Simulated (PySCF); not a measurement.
Isomers of C5H9Cl, mass 104.039 u with the commonest isotopes. Computed with PBE0-D3(BJ)/def2-SVP geometry optimisation, gas phase (PySCF 2.14.0). One conformer each, none proved a minimum here; rigid rotors.

Question: Order these by rotational constant B, smallest first.
A. `[CH3:1][CH:2]([CH3:3])/[CH:4]=[CH:5]/[Cl:6]` with C1–C2–C4–C5 118° (1-chloro-3-methyl-1-butene)
B. `[Cl:1][CH:2]1[CH2:3][CH2:4][CH2:5][CH2:6]1` with Cl1–C2–C3–C4 78°, C2–C3–C4–C5 24°, C3–C4–C5–C6 0°, C4–C5–C6–C2 -24°
C. `[CH3:1][CH2:2]/[CH:3]=[C:4](/[CH3:5])[Cl:6]` with C1–C2–C3–C4 -124°

Answer: A (1120 MHz), C (1668 MHz), B (2306 MHz).

Question: Order these by rotational constant A, largest first.
A. `[CH3:1][CH2:2]/[CH:3]=[C:4](/[CH3:5])[Cl:6]` with C1–C2–C3–C4 -124°
B. `[CH3:1][CH:2]([CH3:3])/[CH:4]=[CH:5]/[Cl:6]` with C1–C2–C4–C5 118°
C. `[Cl:1][CH:2]1[CH2:3][CH2:4][CH2:5][CH2:6]1` with Cl1–C2–C3–C4 78°, C2–C3–C4–C5 24°, C3–C4–C5–C6 0°, C4–C5–C6–C2 -24° (chlorocyclopentane)

Answer: B (7213 MHz), C (4557 MHz), A (4416 MHz).

Question: Order these by out-of-plane moment Σ m c² = (Ia + Ib − Ic)/2, largest first.
A. `[CH3:1][CH:2]([CH3:3])/[CH:4]=[CH:5]/[Cl:6]` with C1–C2–C4–C5 118° (1-chloro-3-methyl-1-butene)
B. `[Cl:1][CH:2]1[CH2:3][CH2:4][CH2:5][CH2:6]1` with Cl1–C2–C3–C4 78°, C2–C3–C4–C5 24°, C3–C4–C5–C6 0°, C4–C5–C6–C2 -24° (chlorocyclopentane)
C. `[CH3:1][CH2:2]/[CH:3]=[C:4](/[CH3:5])[Cl:6]` with C1–C2–C3–C4 -124°

Answer: B (44.34 u·Å²), A (15.62 u·Å²), C (13.84 u·Å²).

```
      SMILES  point group  Ia (u·Å²)  Ib (u·Å²)  Ic (u·Å²)      κ  μa (D)  μb (D)  μc (D)
CC(C)/C=C/Cl           Cs      70.06     451.25     490.07  -0.97    1.78    0.00    0.43
   ClC1CCCC1           Cs     110.90     219.12     241.33  -0.83    1.66    0.00    1.09
CC/C=C(/C)Cl           C1     114.44     303.01     389.77  -0.76    0.54    1.35    0.07
```

Run times: 3 timed runs behind this (PBE0-D3(BJ)/def2-SVP geometry optimisation; inputs of 15 atoms) took 33 to 44 s of wall time each, on one thread of Arm Neoverse V2 (where recorded). Some hosts were shared with other jobs, which can slow a run.
